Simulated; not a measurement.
in.yaml

```yaml
crystal:
  periodic: [false, false, false]
  atoms:
    - {symbol: Br, position_ang: [0.000000, 0.000000, 1.748400]}
    - {symbol: Be, position_ang: [0.000000, 0.000000, -0.208800]}
    - {symbol: H, position_ang: [0.000000, 0.000000, -1.539600]}
basis:
  gaussian: {orbitals: STO-3G}
total_charge: 1
magnetization: {spin_polarized: true, initial_magnetization: 1}
hamiltonian: {xc: hf}
multiplicity: 3
output: {forces: true, orbitals: {seedname: orbitals}}
```

```sh
$ dft run in.yaml --threads 1 --pin off --events-out ev --progress --plain --max-ram 2393MiB
```

Question: One thing in this input was set wrong on purpose, beside settings that are merely unusual. What is the gravest fault, and what does the program do?

Answer: Unknown input key. How the run ends: refused.
```
Error: YAML parse error: error: line 12 column 1: unknown field `multiplicity`, expected one of crystal, accuracy, basis, kpoints, hamiltonian, magnetization, projection, total_charge, correlation, batch, efield, external_charges, scf, relax, neb, saddle, md, ramp, phonons, dielectric, real_time, elastic, magnetic_configurations, gw, evaluate, workflow, output, checkpoint, execution
  --> <input>:12:1
   |
10 | magnetization: {spin_polarized: true, initial_magnetization: 1}
11 | hamiltonian: {xc: hf}
12 | multiplicity: 3
   | ^ unknown field `multiplicity`, expected one of crystal, accuracy, basis, kpoints, hamiltonian, magnetization, projection, total_charge, correlation, batch, efield, external_charges, scf, relax, neb, saddle, md, ramp, phonons, dielectric, real_time, elastic, magnetic_configurations, gw, evaluate, workflow, output, checkpoint, execution
13 | output: {forces: true, orbitals: {seedname: orbitals}}
   |
```

Run time: the calculation behind this (3 atoms in its input) lasted 0.03 s of wall time on one thread of Arm Neoverse V2. The host was shared, so the time is rough. The program was a development build.
